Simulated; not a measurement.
# hcp La (model structure): properties by level of theory

```csv
level (code),lattice constant a (Å),lattice parameter c (Å)
LDA,3.580,5.903
PBE-D4,3.710,6.030
r²SCAN,3.820,6.037
```

The program's density-functional and Hartree–Fock values are scalar-relativistic unless marked +SOC, with PAW data made under PBE.

Computed values are for the static lattice.

This two-atom hcp cell is a model structure. Lanthanum's stable phase at ambient conditions is double hcp, which has the same space group (P6₃/mmc) but a different stacking and a doubled c axis.

The program is a first-principles code.
